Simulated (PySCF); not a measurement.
**Telling isomers of C3H5N3 apart by NMR**

[PySCF 2.14: PBE0-D3(BJ)/def2-SVP geometry; PBE0/pcSseg-1 with gauge-including orbitals; J: B3LYP/pcJ-1 (spin–dipole term left out of most H,H and C,H couplings); equivalent nuclei averaged; non-relativistic; isolated molecule; one conformer]

Referencing at the same level of theory: TMS for $^{1}$H (σ = 31.27 ppm) and $^{13}$C (σ = 184.41 ppm). Multiplet labels drop J under 1 Hz and among equivalent protons, and merge close values. Unscaled 3J(H,H) run several per cent high. Shifts are as computed. Against solution values, carbons near 30 ppm lie about +2 ppm off and those near 130 ppm about +5 ppm (rms about the fit 1.9 ppm; single classes can miss by 10 ppm). Of 1328 compounds with measured shifts, 309 miss one by over three times the rms of a fit or turn the order of signals round; such compounds aren't used in these exercises. Signals without a measured value on file couldn't be tested in this way; 1H shifts scatter by 0.2 ppm about their fit, and single ones miss by 0.5 ppm. OH and NH positions are gas-phase values without hydrogen bonding to other molecules.

(1) Tabulate the signals of `Cn1cncn1`, `Cc1cnn[nH]1`, `Nc1cn[nH]c1` and their relative energies.

(2) What is the quickest way to tell Cc1cnn[nH]1 from Nc1cn[nH]c1?

(3) What is the quickest way to tell Cn1cncn1 from Cc1cnn[nH]1?

(4) What is the quickest way to tell Cn1cncn1 from Nc1cn[nH]c1?

Results:

(1) 
```json
{"SMILES": "Cn1cncn1", "carbon types": "2×CH 1×CH3", "δC": "157.0, 146.9, 35.9", "δH": "7.82 (s, 1H), 7.69 (s, 1H), 3.75 (s, 3H)", "E rel. (kcal/mol)": "0.0"}
{"SMILES": "Cc1cnn[nH]1", "carbon types": "1×C 1×CH 1×CH3", "δC": "135.6, 134.0, 9.2", "δH": "10.27 (br s, 1H), 7.42 (q, 1H), 2.38 (d, 3H)", "E rel. (kcal/mol)": "13.2"}
{"SMILES": "Nc1cn[nH]c1", "carbon types": "1×C 2×CH", "δC": "136.4, 131.1, 113.2", "δH": "8.46 (br s, 1H), 7.05 (s, 1H), 6.85 (s, 1H), 2.33 (br s, 2H)", "E rel. (kcal/mol)": "8.1"}
```

Energies are electronic energies at PBE0/pcSseg-1 on these geometries, without zero-point or thermal terms, each for the one conformer computed, which needn't be the lowest.

(2) Both give the same number of carbon signals, but DEPT or the intensities differ. The first has a methyl carbon on an aromatic ring (CH3) at 9.2 ppm, the second an aromatic CH next to a ring nitrogen at 113.2 ppm. Their most deshielded carbons lie at 135.6 and 136.4 ppm.

(3) Both give the same number of carbon signals, but DEPT or the intensities differ. The first has a methyl carbon bonded to N (CH3) at 35.9 ppm, the second a substituted aromatic carbon next to a ring nitrogen (C) at 134.0 ppm. Their most deshielded carbons lie at 157.0 and 135.6 ppm. In the proton spectra the most deshielded non-exchanging signals are 7.82 (s, 1H) and 7.42 (q, J = 1.1 Hz, 1H).

(4) Both give the same number of carbon signals, but DEPT or the intensities differ. The first has a methyl carbon bonded to N (CH3) at 35.9 ppm, the second an aromatic carbon bearing nitrogen (C) at 136.4 ppm. Their most deshielded carbons lie at 157.0 and 136.4 ppm. In the proton spectra the most deshielded non-exchanging signals are 7.82 (s, 1H) and 7.05 (s, 1H).

Wall time of the runs with 11 atoms in the input: PBE0/pcSseg-1 NMR shielding (3 runs), 9.2 to 14 s each; B3LYP/pcJ-1 indirect spin-spin coupling (3 runs), 30 to 33 s each. They ran on one thread of Arm Neoverse V1 (where recorded). Each time covers all that its run computed. Some hosts were shared with other jobs, which can slow a run.
